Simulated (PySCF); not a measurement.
Computed XPS line lists of a few unrelated compounds.

Computed, not measured: PySCF 2.14.0, delta-SCF UKS SCAN, pcX-2 on the ionised atom, pcseg-1 elsewhere, spin-free X2C. Geometries: PBE0-D3(BJ)/def2-SVP; isolated species, one conformer each.

Line lists (1s up to Mg, 2p3/2 beyond, nothing for Br; areas count atoms within a level, one atom standing for each set equivalent by bonding):
1. C 1s: 291.34 (area 2), 291.66 (area 1), 298.14 (area 1) eV; F 1s: 693.89 eV
2. B 1s: 200.59 eV; F 1s: 694.20 eV
3. C 1s: 291.17 (area 1), 292.33 (area 2), 293.53 (area 1) eV; N 1s: 405.30 eV

Structures:
A. `FC(F)(F)C1CC1` (C4H5F3)
B. `B(F)F` (BF2H)
C. `Brc1ncccn1` (C4H3BrN2)

Q: Which list belongs to which compound?

A: 
- 1 = A: no other candidate has this set of levels. C 1s: 291.34 three-membered-ring carbon (×2), 291.66 three-membered-ring carbon, 298.14 CF3 carbon; F 1s: 693.89 fluorine of a CF3 group (×3).
- 2 = B: no other candidate has this set of levels. B 1s: 200.59 three-coordinate boron; F 1s: 694.20 boron-bound fluorine (×2).
- 3 = C: no other candidate has this set of levels. C 1s: 291.17 aromatic CH carbon, 292.33 aromatic CH next to a ring nitrogen (×2), 293.53 aromatic C–Br carbon; N 1s: 405.30 pyridine-type nitrogen (×2).

Run times: 3 timed runs behind this (inputs of 4 to 12 atoms) took 2.3 to 30 s of wall time each, on one thread (processor not recorded).
